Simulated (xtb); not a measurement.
xtb input (GFN-FF):

```bash
xtb mol.xyz --gfnff --opt tight --chrg 0 --uhf 0
```
mol.xyz:
```
8

C      0.00197616    -0.00690468     0.76306921
C     -0.00197616     0.00690468    -0.76306921
H      0.00893178     1.00657845     1.16924397
H     -0.88080553    -0.51392193     1.15778982
H      0.88088652    -0.52414704     1.15313496
H     -0.00893178    -1.00657845    -1.16924397
H     -0.88088652     0.52414704    -1.15313496
H      0.88080553     0.51392193    -1.15778982
```

End of the output:

```
         :::::::::::::::::::::::::::::::::::::::::::::::::::::
         ::                     SUMMARY                     ::
         :::::::::::::::::::::::::::::::::::::::::::::::::::::
         :: total energy              -1.072023085134 Eh    ::
         :: gradient norm              0.000072534762 Eh/a0 ::
         ::.................................................::
         :: bond energy               -1.121415381212 Eh    ::
         :: angle energy               0.000747397805 Eh    ::
         :: torsion energy             0.000000000000 Eh    ::
         :: repulsion energy           0.053008551769 Eh    ::
         :: electrostat energy        -0.002409753305 Eh    ::
         :: dispersion energy         -0.001941921265 Eh    ::
         :: HB energy                  0.000000000000 Eh    ::
         :: XB energy                  0.000000000000 Eh    ::
         :: bonded atm energy         -0.000011978926 Eh    ::
         :: external energy            0.000000000000 Eh    ::
         :: add. restraining           0.000000000000 Eh    ::
         :: total charge               0.000000000000 e     ::
         :::::::::::::::::::::::::::::::::::::::::::::::::::::

           -------------------------------------------------
          |                Property Printout                |
           -------------------------------------------------

molecular dipole:
                 x           y           z       tot (Debye)
 q only:       -0.000       0.000      -0.000       0.000
           -------------------------------------------------
          |                Geometry Summary                 |
           -------------------------------------------------

      molecular mass/u    :       30.0691163
   center of mass at/Å    :        0.0000000      -0.0000000       0.0000022
  moments of inertia/u·Å² :        0.6236145E+01   0.2501090E+02   0.2501090E+02
rotational constants/cm⁻¹ :        0.2703214E+01   0.6740114E+00   0.6740114E+00

 * 7 selected distances

     #   Z          #   Z                                           value/Å
     1   6 C        2   6 C                                       1.5122341 (max)
     1   6 C        3   1 H                                       1.0934089
     1   6 C        4   1 H                                       1.0934089
     1   6 C        5   1 H                                       1.0934089 (min)
     2   6 C        6   1 H                                       1.0934091
     2   6 C        7   1 H                                       1.0934091
     2   6 C        8   1 H                                       1.0934091

 * 2 distinct bonds (by element types)
Note: The following floating-point exceptions are signalling: IEEE_UNDERFLOW_FLAG IEEE_DENORMAL
normal termination of xtb

   Z      Z             #   av. dist./Å        max./Å        min./Å
   1 H    6 C           6     1.0934090     1.0934091     1.0934089
   6 C    6 C           1     1.5122341     1.5122341     1.5122341

optimized geometry written to: xtbopt.xyz

           -------------------------------------------------
          | TOTAL ENERGY               -1.072023085134 Eh   |
          | GRADIENT NORM               0.000072534762 Eh/α |
           -------------------------------------------------
########################################################################
[WARNING] Runtime exception occurred
-1- gfnff_setup: Could not read topology file.
########################################################################

------------------------------------------------------------------------
------------------------------------------------------------------------
 total:
 SCF:
 ANC optimizer:
```
